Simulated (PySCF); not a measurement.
# C4H7N: core ionisation energies

Compound: C4H7N.
Numbering: `[CH3:1][C:2]1=[N:3][C@H:4]1[CH3:5]`

Theory: PySCF 2.14.0, delta-SCF UKS SCAN, pcX-2 on the ionised atom, pcseg-1 elsewhere, spin-free X2C. Binding energies are ΔSCF values: E(core-ionised, relaxed orbitals) − E(ground state) at a fixed geometry, referred to the vacuum level.

**Question.** What binding energy does each computed site have?

**Answer.** 
| atom(s) | bonded to | level | binding energy (eV) | above the level's lowest (eV) | count |
| --- | --- | --- | --- | --- | --- |
| C5 | C and 3 H | C 1s | 290.68 | 0.00 | 1 |
| C4 | N, 2 C and H | C 1s | 291.34 | +0.66 | 1 |
| C1 | C and 3 H | C 1s | 291.61 | +0.93 | 1 |
| C2 | N (double bond) and 2 C | C 1s | 291.94 | +1.26 | 1 |
| N3 | C (double bond) and C | N 1s | 404.50 | 0.00 | 1 |

Lowest listed C 1s: C5, bonded to C and 3 H. Highest, 1.26 eV above it: C2, bonded to N (double bond) and 2 C. Summing the Pauling electronegativity differences to the bonded atoms, each weighted by its formal bond order, gives -1.05 for the lowest site and +0.98 for the highest; no listed site has a larger sum than the highest.

**Question.** Which effective nuclear charge Zeff reproduces each element's mean 1s value in the hydrogen-like formula E = 13.606 eV × Zeff²?

**Answer.** C (Z = 6): mean 291.4 eV, Zeff = 4.63, Z − Zeff = 1.37; N (Z = 7): mean 404.5 eV, Zeff = 5.45, Z − Zeff = 1.55. Means run over the listed sites, weighted by atom count.

**Question.** What is the longest wavelength that can ionise C 1s of C1 vertically?

**Answer.** λ = hc/E = 12398.42 eV Å / 291.61 eV = 42.517 Å.

Spin contamination (⟨S²⟩ against 0.75 for a pure doublet) is marked for C 1s of C2 (0.90), which makes this value less certain. Geometry: PBE0-D3(BJ)/def2-SVP; no solvent, vibrations or thermal averaging.

The run took 34 s wall on an x86-64 server with one thread, no GPU, on a shared host.
